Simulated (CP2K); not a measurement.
**C2H3N (ethenimine), step by step**

We compute a series of 8 runs (r2SCAN/def2-SVP, U-r2SCAN/def2-SVP) of C2H3N. The setting varied is the vacuum round the molecule. 

Program for the calculation: CP2K 2026.2.

6 further runs of the same task are left out: 3 that didn't finish, 3 set aside as unsound or not needed.

## 1. The system as given

C2H3N has 6 atoms, charge 0, and is taken as a singlet. SMILES: `C=C=N`. The coordinates come from a GFN2-xTB relaxation.

Bond lengths: C1–C2 1.294 Å, C2–N3 1.212 Å, C1–H4 1.074 Å, C1–H5 1.074 Å, N3–H6 1.011 Å. Angles: C1–C2–N3 170.9°, C2–C1–H4 121.1°, C2–C1–H5 121.2°, C2–N3–H6 122.5°, H4–C1–H5 117.7°.

## 2. Energy and gradient at r2SCAN/def2-SVP (run 1)

molecule.inp

```
&GLOBAL
   PROJECT molecule
   RUN_TYPE ENERGY_FORCE
   PRINT_LEVEL MEDIUM
&END GLOBAL

&FORCE_EVAL
   METHOD Quickstep
   &DFT
      BASIS_SET_FILE_NAME ./def2_svp.basis
      POTENTIAL_FILE_NAME POTENTIAL
      CHARGE 0
      MULTIPLICITY 1
      &QS
         METHOD GAPW
         EPS_DEFAULT 1.0E-10
      &END QS
      &MGRID
         CUTOFF 280
         REL_CUTOFF 50
         NGRIDS 4
      &END MGRID
      &POISSON
         PERIODIC NONE
         POISSON_SOLVER WAVELET
      &END POISSON
      &SCF
         SCF_GUESS ATOMIC
         EPS_SCF 1.0E-06
         MAX_SCF 100
         ADDED_MOS 10
         &DIAGONALIZATION
            ALGORITHM STANDARD
         &END DIAGONALIZATION
         &MIXING
            METHOD PULAY_MIXING
            ALPHA 0.2
            NBUFFER 8
         &END MIXING
      &END SCF
      &XC
         &XC_FUNCTIONAL
            &MGGA_X_R2SCAN
            &END MGGA_X_R2SCAN
            &MGGA_C_R2SCAN
            &END MGGA_C_R2SCAN
         &END XC_FUNCTIONAL
      &END XC
      &PRINT
         &MOMENTS
            PERIODIC F
            REFERENCE COM
            MAX_MOMENT 1
         &END MOMENTS
         &MO ON
            ENERGIES T
            OCCUPATION_NUMBERS T
            NDIGITS 6
            &EACH
               QS_SCF 0
            &END EACH
            ADD_LAST NUMERIC
         &END MO
         &HIRSHFELD OFF
         &END HIRSHFELD
      &END PRINT
   &END DFT
   &SUBSYS
      &CELL
         ABC [angstrom] 9.4 9.4 9.4
         PERIODIC NONE
      &END CELL
      &COORD
         C     -0.747400    -0.027890    -0.624830
         C      0.203230     0.067980     0.247860
         N      0.983050     0.291740     1.148490
         H     -0.749950     0.579200    -1.510580
         H     -1.556520    -0.721230    -0.493090
         H      1.867590    -0.189800     1.232160
      &END COORD
      &TOPOLOGY
         &CENTER_COORDINATES
         &END CENTER_COORDINATES
      &END TOPOLOGY
      &KIND C
         BASIS_SET def2-SVP
         POTENTIAL ALL
      &END KIND
      &KIND N
         BASIS_SET def2-SVP
         POTENTIAL ALL
      &END KIND
      &KIND H
         BASIS_SET def2-SVP
         POTENTIAL ALL
      &END KIND
   &END SUBSYS
   &PRINT
      &FORCES ON
      &END FORCES
   &END PRINT
&END FORCE_EVAL
```

The run is started by

```bash
OMP_NUM_THREADS=2 cp2k.psmp -i molecule.inp -o molecule.out
```

Output, shortened:

```text
CP2K| version string:                                       CP2K version 2026.2
[...]
 GLOBAL| Method name                                                        CP2K
[...]
 GLOBAL| Run type                                                   ENERGY_FORCE
[...]
 DFT| Spin restricted Kohn-Sham (RKS) calculation                            RKS
 DFT| Multiplicity                                                             1
[...]
 DFT| Charge                                                                   0
[...]
 FUNCTIONAL| MGGA_X_R2SCAN:
[...]
 FUNCTIONAL| MGGA_C_R2SCAN:
[...]
 QS| Method:                                                                GAPW
[...]
 QS| Density cutoff [a.u.]:                                                140.0
[...]
 QS| Relative density cutoff [a.u.]:                                        25.0
[...]
                             - Atoms:                                          6
[...]
                             - Spherical basis functions:                     57
[...]
 Number of electrons:                                                         22
[...]
     1 NoMix/Diag. 0.20E+00    0.8     0.51591290      -133.0568455110 -1.33E+02
[...]
    18 Pulay/Diag. 0.20E+00    0.6     0.00000040      -132.5312609085 -4.72E-07
  *** SCF run converged in    18 steps ***
[...]
  Overlap energy of the core charge distribution:               0.00002128996761
  Self energy of the core charge distribution:               -110.25649185789518
  Core Hamiltonian energy:                                    -20.47971041486498
  Hartree energy:                                              42.09403646987153
  Exchange-correlation energy:                                 -7.56969019223703
[...]
  Dipole moment [Debye]
    X=  0.7838334E+00 Y= -0.9670583E+00 Z= -0.6161538E+00  Total=      1.3889716
 ENERGY| Total FORCE_EVAL ( QS ) energy [hartree]           -132.531260223211774
[...]
```

Wall time 13 s (2 threads of Arm Neoverse V1, shared host); peak memory 0.74 GiB.

## 3. The triplet: energy and forces at U-r2SCAN/def2-SVP (run 2)

calc.inp

```
&GLOBAL
  PROJECT calc
  RUN_TYPE ENERGY_FORCE
  PRINT_LEVEL MEDIUM
&END GLOBAL

&FORCE_EVAL
  METHOD QS
  &DFT
    BASIS_SET_FILE_NAME ./def2_svp.basis
    POTENTIAL_FILE_NAME POTENTIAL
    MULTIPLICITY 3
    UNRESTRICTED_KOHN_SHAM T
    &QS
      METHOD GAPW
      EPS_DEFAULT 1.0E-10
    &END QS
    &MGRID
      CUTOFF 280
      REL_CUTOFF 50
      NGRIDS 4
    &END MGRID
    &POISSON
      PERIODIC NONE
      POISSON_SOLVER WAVELET
    &END POISSON
    &SCF
      SCF_GUESS ATOMIC
      EPS_SCF 1.0E-06
      MAX_SCF 30
      &OT
        MINIMIZER DIIS
        PRECONDITIONER FULL_SINGLE_INVERSE
      &END OT
      &OUTER_SCF
        EPS_SCF 1.0E-06
        MAX_SCF 5
      &END OUTER_SCF
    &END SCF
    &XC
      &XC_FUNCTIONAL
        &MGGA_X_R2SCAN
        &END MGGA_X_R2SCAN
        &MGGA_C_R2SCAN
        &END MGGA_C_R2SCAN
      &END XC_FUNCTIONAL
    &END XC
    &PRINT
      &MOMENTS
        PERIODIC F
        REFERENCE COM
        MAX_MOMENT 1
      &END MOMENTS
      &MO_CUBES
        NLUMO 1
        NHOMO -1
        WRITE_CUBE F
      &END MO_CUBES
      &HIRSHFELD OFF
      &END HIRSHFELD
    &END PRINT
  &END DFT
  &SUBSYS
    &CELL
      ABC 9.4 9.4 9.4
      PERIODIC NONE
    &END CELL
    &COORD
      C     -0.747400    -0.027890    -0.624830
      C      0.203230     0.067980     0.247860
      N      0.983050     0.291740     1.148490
      H     -0.749950     0.579200    -1.510580
      H     -1.556520    -0.721230    -0.493090
      H      1.867590    -0.189800     1.232160
    &END COORD
    &TOPOLOGY
      &CENTER_COORDINATES
      &END CENTER_COORDINATES
    &END TOPOLOGY
    &KIND C
      BASIS_SET def2-SVP
      POTENTIAL ALL
    &END KIND
    &KIND N
      BASIS_SET def2-SVP
      POTENTIAL ALL
    &END KIND
    &KIND H
      BASIS_SET def2-SVP
      POTENTIAL ALL
    &END KIND
  &END SUBSYS
  &PRINT
    &FORCES ON
    &END FORCES
  &END PRINT
&END FORCE_EVAL
```

The run is started by

```bash
OMP_NUM_THREADS=2 cp2k.psmp calc.inp > calc.out
```

Output:

```text
CP2K| version string:                                       CP2K version 2026.2
 CP2K| Input file name                                                  calc.inp

 GLOBAL| Basis set file name                                    ./def2_svp.basis
 GLOBAL| Potential file name                                           POTENTIAL
 GLOBAL| Coordinate file name                                      __STD_INPUT__
 GLOBAL| Method name                                                        CP2K
 GLOBAL| Project name                                                       calc
 GLOBAL| Run type                                                   ENERGY_FORCE
 GLOBAL| FFT library                                                       FFTW3
 GLOBAL| Diagonalization library                                       ScaLAPACK
 GLOBAL| Global print level                                               MEDIUM
 GLOBAL| Total number of message passing processes                             1
 GLOBAL| Number of threads for this process                                    2
 GLOBAL| CPU model name                                                  UNKNOWN

 CELL| Volume [angstrom^3]:                                           830.584000
 CELL| Vector a [angstrom]:       9.400     0.000     0.000   |a| =     9.400000
 CELL| Vector b [angstrom]:       0.000     9.400     0.000   |b| =     9.400000
 CELL| Vector c [angstrom]:       0.000     0.000     9.400   |c| =     9.400000
 CELL| Angle (b,c), alpha [degree]:                                    90.000000
 CELL| Angle (a,c), beta  [degree]:                                    90.000000
 CELL| Angle (a,b), gamma [degree]:                                    90.000000
 CELL| Numerically orthorhombic:                                             YES
 CELL| Periodicity                                                          NONE

 GENERATE|  Preliminary Number of Bonds generated:                             0
 GENERATE|  Achieved consistency in connectivity generation.

 DFT| Spin unrestricted (spin-polarized) Kohn-Sham calculation               UKS
 DFT| Multiplicity                                                             3
 DFT| Number of spin states                                                    2
 DFT| Charge                                                                   0
 DFT| Self-interaction correction (SIC)                                       NO
 DFT| Cutoffs: density                                              1.000000E-10
 DFT|          gradient                                             1.000000E-10
 DFT|          tau                                                  1.000000E-10
 DFT|          cutoff_smoothing_range                               0.000000E+00
 DFT| XC density smoothing                                                  NONE
 DFT| XC derivatives                                                          PW

 FUNCTIONAL| MGGA_X_R2SCAN:
 FUNCTIONAL| {scale=1.000, spin-polarized}
 FUNCTIONAL| MGGA_C_R2SCAN:
 FUNCTIONAL| {scale=1.000, spin-polarized}

 QS| Method:                                                                GAPW
 QS| Density plane wave grid type                        NON-SPHERICAL FULLSPACE
 QS| Number of grid levels:                                                    4
 QS| Density cutoff [a.u.]:                                                140.0
 QS| Multi grid cutoff [a.u.]: 1) grid level                               140.0
 QS|                           2) grid level                                46.7
 QS|                           3) grid level                                15.6
 QS|                           4) grid level                                 5.2
 QS| Grid level progression factor:                                          3.0
 QS| Relative density cutoff [a.u.]:                                        25.0
 QS| Interaction thresholds: eps_pgf_orb:                                1.0E-05
 QS|                         eps_filter_matrix:                          0.0E+00
 QS|                         eps_core_charge:                            1.0E-12
 QS|                         eps_rho_gspace:                             1.0E-10
 QS|                         eps_rho_rspace:                             1.0E-10
 QS|                         eps_gvg_rspace:                             1.0E-05
 QS|                         eps_ppl:                                    1.0E-02
 QS|                         eps_ppnl:                                   1.0E-07
 QS| GAPW|      One center basis from orbital basis primitives
 QS| GAPW|                   eps_fit:                                    1.0E-04
 QS| GAPW|                   eps_iso:                                    1.0E-12
 QS| GAPW|                   eps_svd:                                    1.0E-08
 QS| GAPW|                   eps_cpc:                                    1.0E-10
 QS| GAPW|   atom-r-grid: quadrature:                                     GC_LOG
 QS| GAPW|      atom-s-grid:  max l :                                          4
 QS| GAPW|      max_l_rho0 :                                                   2

 ATOMIC KIND INFORMATION

  1. Atomic kind: C                                     Number of atoms:       2

     Orbital Basis Set                                                  def2-SVP

       Number of orbital shell sets:                                           6
[... 200 lines left out ...]
  Step     Update method      Time    Convergence         Total energy    Change
[... 18 lines left out ...]
  Core Hamiltonian energy:                                    -20.16020984309874
  Hartree energy:                                              42.02973592723189
  Exchange-correlation energy:                                 -7.55316121962132
[... 4 lines left out ...]
  Total energy:                                              -132.22113408633390
[... 1 line left out ...]
  outer SCF iter =    1 RMS gradient =   0.35E-02 energy =       -132.2211340863
[... 13 lines left out ...]
  Step     Update method      Time    Convergence         Total energy    Change
[... 18 lines left out ...]
  Core Hamiltonian energy:                                    -20.16517374892636
  Hartree energy:                                              41.94447742858458
  Exchange-correlation energy:                                 -7.61030000660294
[... 4 lines left out ...]
  Total energy:                                              -132.37030446381425
[... 1 line left out ...]
  outer SCF iter =    2 RMS gradient =   0.13E-01 energy =       -132.3703044638
[... 13 lines left out ...]
  Step     Update method      Time    Convergence         Total energy    Change
[... 18 lines left out ...]
  Core Hamiltonian energy:                                    -20.18945772745423
  Hartree energy:                                              41.96575745001199
  Exchange-correlation energy:                                 -7.61090813523431
[... 4 lines left out ...]
  Total energy:                                              -132.37723949247072
[... 1 line left out ...]
  outer SCF iter =    3 RMS gradient =   0.15E-01 energy =       -132.3772394925
[... 13 lines left out ...]
  Step     Update method      Time    Convergence         Total energy    Change
[... 7 lines left out ...]
  Leaving inner SCF loop after reaching    30 steps.

  Electronic density on regular grids:        -16.7442128054        5.2557871946
  Core density on regular grids:               22.0000000000       -0.0000000000
  Hard and soft densities (Lebedev):          -39.0396226156      -33.7838360880
  Total Rho_soft + Rho1_hard - Rho1_soft      -21.9999993331
  Total charge density (r-space):               0.0000006669
  Total Rho_soft + Rho0_soft (g-space):         0.0000006175

  Overlap energy of the core charge distribution:               0.00002128996761
  Self energy of the core charge distribution:               -110.25649185789518
  Core Hamiltonian energy:                                    -20.19171939053221
  Hartree energy:                                              41.96659102900405
  Exchange-correlation energy:                                 -7.61079091388423

  GAPW| Exc from hard and soft atomic rho1:                   -11.16787098327234
  GAPW| local Eh = 1 center integrals:                        -25.11845739441917

  Total energy:                                              -132.37871822103148

  outer SCF iter =    4 RMS gradient =   0.79E-02 energy =       -132.3787182210

  ----------------------------------- OT ---------------------------------------
  Minimizer      : DIIS                : direct inversion
                                         in the iterative subspace
                                         using   7 DIIS vectors
                                         safer DIIS on
  Preconditioner : FULL_SINGLE_INVERSE : inversion of
                                         H + eS - 2*(Sc)(c^T*H*c+const)(Sc)^T
  Precond_solver : DEFAULT
  stepsize       :    0.08000000                  energy_gap     :    0.08000000
  eps_taylor     :   0.10000E-15                  max_taylor     :             4
  ----------------------------------- OT ---------------------------------------

  Step     Update method      Time    Convergence         Total energy    Change
  ------------------------------------------------------------------------------
     1 OT DIIS     0.80E-01    2.2     0.00790446      -132.3787146937  3.53E-06
     2 OT DIIS     0.80E-01    1.1     0.14262868      -132.3281854436  5.05E-02
     3 OT DIIS     0.80E-01    1.1     0.04010438      -132.3751823739 -4.70E-02
[... 26 lines of this table left out ...]
    30 OT DIIS     0.80E-01    1.1     0.00038285      -132.3790967587 -3.20E-06

  Leaving inner SCF loop after reaching    30 steps.

  Electronic density on regular grids:        -16.7441595711        5.2558404289
  Core density on regular grids:               22.0000000000       -0.0000000000
  Hard and soft densities (Lebedev):          -39.0366139675      -33.7807741532
  Total Rho_soft + Rho1_hard - Rho1_soft      -21.9999993854
  Total charge density (r-space):               0.0000006146
  Total Rho_soft + Rho0_soft (g-space):         0.0000005652

  Overlap energy of the core charge distribution:               0.00002128996761
  Self energy of the core charge distribution:               -110.25649185789518
  Core Hamiltonian energy:                                    -20.19207360361013
  Hartree energy:                                              41.96662853134778
  Exchange-correlation energy:                                 -7.61063362049678

  GAPW| Exc from hard and soft atomic rho1:                   -11.16846580064741
  GAPW| local Eh = 1 center integrals:                        -25.11808169734606

  Total energy:                                              -132.37909675868019

  outer SCF iter =    5 RMS gradient =   0.38E-03 energy =       -132.3790967587

  ----------------------------------- OT ---------------------------------------
  Minimizer      : DIIS                : direct inversion
                                         in the iterative subspace
                                         using   7 DIIS vectors
                                         safer DIIS on
  Preconditioner : FULL_SINGLE_INVERSE : inversion of
                                         H + eS - 2*(Sc)(c^T*H*c+const)(Sc)^T
  Precond_solver : DEFAULT
  stepsize       :    0.08000000                  energy_gap     :    0.08000000
  eps_taylor     :   0.10000E-15                  max_taylor     :             4
  ----------------------------------- OT ---------------------------------------

  Step     Update method      Time    Convergence         Total energy    Change
  ------------------------------------------------------------------------------
     1 OT DIIS     0.80E-01    2.2     0.00046356      -132.3790979994 -1.24E-06
     2 OT DIIS     0.80E-01    1.1     0.00835847      -132.3789586247  1.39E-04
     3 OT DIIS     0.80E-01    1.1     0.00200360      -132.3790925264 -1.34E-04
[... 26 lines of this table left out ...]
    30 OT DIIS     0.80E-01    1.1     0.00020993      -132.3791369990 -1.35E-07

  Leaving inner SCF loop after reaching    30 steps.

  Electronic density on regular grids:        -16.7441929597        5.2558070403
  Core density on regular grids:               22.0000000000       -0.0000000000
  Hard and soft densities (Lebedev):          -39.0354411786      -33.7796347485
  Total Rho_soft + Rho1_hard - Rho1_soft      -21.9999993899
  Total charge density (r-space):               0.0000006101
  Total Rho_soft + Rho0_soft (g-space):         0.0000005607

  Overlap energy of the core charge distribution:               0.00002128996761
  Self energy of the core charge distribution:               -110.25649185789518
  Core Hamiltonian energy:                                    -20.19228109153194
  Hartree energy:                                              41.96680262259887
  Exchange-correlation energy:                                 -7.61057122454722

  GAPW| Exc from hard and soft atomic rho1:                   -11.16847276045822
  GAPW| local Eh = 1 center integrals:                        -25.11814397712354

  Total energy:                                              -132.37913699898962

  outer SCF iter =    6 RMS gradient =   0.21E-03 energy =       -132.3791369990
  outer SCF loop FAILED to converge after    6 iterations or  180 steps

 *******************************************************************************
 *   ___                                                                       *
 *  /   \                                                                      *
 * [ABORT]                                                                     *
 *  \___/     SCF run NOT converged. To continue the calculation regardless,   *
 *    |             please set the keyword IGNORE_CONVERGENCE_FAILURE.         *
 *  O/|                                                                        *
 * /| |                                                                        *
 * / \                                                            qs_scf.F:702 *
 *******************************************************************************

 ===== Routine Calling Stack =====

            4 scf_env_do_scf
            3 qs_energies
            2 qs_forces
            1 CP2K

Program received signal SIGABRT: Process abort signal.
```

Run time: 3.3 min. Hardware: 2 threads of Arm Neoverse V1, shared host; peak memory 0.62 GiB.

The iterations ended before the threshold was met.

Runs 3 to 5 aren't shown in full; the table further down has their settings and results.

(Part 1 of 3 ends here.)
